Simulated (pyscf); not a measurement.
8 transition-metal steps of one kind (addition across a multiple bond or ene-type step, closed-shell): barrier in kcal/mol, from the separated reactants or the lowest minimum found. Single points on ωB97X-D3(BJ)/def2-SVP structures (PySCF, gas phase). Functionals in def2-TZVP; the last column is ωB97M-D3(BJ)/def2-TZVP. Rows were drawn at random from the steps of this kind and element class whose saddle was verified and whose references are stable.

```tsv
step	PBE	r²SCAN	B3LYP-D3(BJ)	ωB97M-D3(BJ)
F–Mo(F)(F)(F)=S + HF -> F–Mo(F)(F)(F)(F)–SH	22.0	22.0	28.8	31.6
O=Mo(=O)(OH)–Cl + H₂ → O=MoH(OH)(OH)–Cl	33.8	34.8	37.9	37.7
O=Os(=O)=O [singlet] + H₃C–OH -> H₃C–O–Os(=O)(=O)–OH [singlet]	34.2	35.0	40.0	46.5
HN=W(F)(F)(F)–F + HCl -> H₂N–W(F)(F)(F)(F)–Cl	20.8	20.7	25.3	29.0
O=Cr(=O)(Cl)–Cl + HCl → O=Cr(OH)(Cl)(Cl)–Cl	21.7	22.2	26.5	33.2
F–Mo(F)(F)(F)=S + HCl -> F–Mo(F)(F)(F)(SH)–Cl	24.3	24.9	30.2	35.6
O=W(F)(F)(F)–F + H₂ -> HO–WH(F)(F)(F)–F	41.9	43.5	46.8	47.7
O=Ru(=O)(=O)=O + CH₄ → H₃C–O–Ru(=O)(=O)–OH [singlet]	27.2	28.5	28.1	30.9
```

Differences from the last column (kcal/mol): PBE: mean -8.3, median -8.9, mean size 8.3, lower in 8 of 8; r²SCAN: mean -7.6, median -8.9, mean size 7.6, lower in 8 of 8; B3LYP-D3(BJ): mean -3.6, median -3.2, mean size 3.6, lower in 7 of 8. PBE is closest for row 8 (3.7 kcal/mol apart) and farthest for row 3 (12.3 kcal/mol). In row 3 methanol's C–O bond, not its O–H bond, adds across Os=O: the methyl group moves to an oxo oxygen and the OH group binds to Os. The barrier isn't that of O–H addition. PBE, r²SCAN and M06-2X carry no added dispersion term. The last column is a level with limits of its own. Each barrier is that of the saddle found. Elements past Kr carry the def2 core potentials, without spin-orbit coupling.
